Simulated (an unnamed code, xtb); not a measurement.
Donors bound to Ga(Cl)3. Gas-phase values, no solvent. One relaxed conformer stands for each flexible species; it need not be the lowest. Strings in code marks are SMILES.

Quantity: electronic binding energy of the ligand (relaxed singlet parts, no counterpoise or zero-point term), in eV.

Level 1: frozen-core MP2/cc-pVTZ // PBE-D3(BJ)/def2-SVP (unnamed code)
Level 2: HF/cc-pVTZ // PBE-D3(BJ)/def2-SVP (unnamed code)
Level 3: GFN2-xTB (xtb)

```json
[
 {"species": "O(CH3)2: [Ga(Cl)3(O(CH3)2)]", "level 2": "0.91", "level 3": "0.95"},
 {"species": "H2O: [Ga(Cl)3(H2O)]", "level 2": "0.81", "level 3": "0.90"},
 {"species": "CH3OH: [Ga(Cl)3(CH3OH)]", "level 2": "0.93", "level 3": "0.94"},
 {"species": "NH3: [Ga(Cl)3(NH3)]", "level 2": "1.38", "level 3": "1.08"},
 {"species": "CH3CN: [Ga(Cl)3(CH3CN)]", "level 2": "0.90", "level 3": "0.99"}
]
```

Problem. What does level 1 give for each?

Solution. 
- O(CH3)2: [Ga(Cl)3(O(CH3)2)]: 1.33
- H2O: [Ga(Cl)3(H2O)]: 1.05
- CH3OH: [Ga(Cl)3(CH3OH)]: 1.22
- NH3: [Ga(Cl)3(NH3)]: 1.61
- CH3CN: [Ga(Cl)3(CH3CN)]: 1.11
